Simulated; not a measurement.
Species: methanedithione, CS2, net charge 0, singlet state. 
Coordinates optimised at B3LYP-D3(BJ)/def2-TZVP:
```
C
S 1 1.5527
S 1 1.5527 2 180.00
```

Property: vertical ionisation energy (to the doublet state of charge +1; each state is the SCF solution reached for its spin; the UHF <S^2> is 1.03 for the doublet (pure: 0.75)), in eV. Cores are frozen in MP2, double hybrids, RPA and coupled cluster. Open shells: UHF or UKS. Spin-orbit coupling is left out. Non-relativistic. Basis-set limits of correlation are two-point, X^-3; Hartree-Fock from the larger set. [CCSD(T)-MP2]/basis is that difference in the basis named.

RI-MP2/CBS(aug-cc-pV(T+d)Z,aug-cc-pV(Q+d)Z)+[CCSD(T)-MP2]/aug-cc-pV(T+d)Z gives 10.20 eV.

### Question
Another calculation gave 10.04 eV. Which level was it?
(A) BHLYP/def2-TZVPD
(B) CAM-B3LYP/def2-TZVPD
(C) SVWN5/def2-TZVPD

### Answer
B, CAM-B3LYP/def2-TZVPD. The others give 10.24 (SVWN5), 9.87 (BHLYP) eV.
